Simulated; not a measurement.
Z-matrix (Å, degrees):
```
C
F 1 1.384
N 1 1.414 2 111.2
H 1 1.089 2 108.1 3 119.0
H 1 1.091 2 107.0 3 -120.7
C 3 1.365 1 122.5 2 94.4
H 3 1.006 1 118.9 2 -75.0
O 6 1.203 3 125.0 1 6.0
H 6 1.106 3 112.0 1 -175.3
```

The species carries charge 0 and has multiplicity 1.

List the PBE0/def2-TZVPP orbital energies in eV. (An estimate is asked.)

The program gave: Occupied: -673.79, -522.27, -392.75, -281.33, -281.27, -33.68, -29.68, -26.60, -20.44, -17.39, -16.18, -14.60, -14.27, -13.58, -12.32, -11.87, -10.97, -10.16, -8.44, -7.96. Lowest empty: 0.00, 0.81, 2.05, 2.62, 2.90, 3.19, 4.19, 5.00.
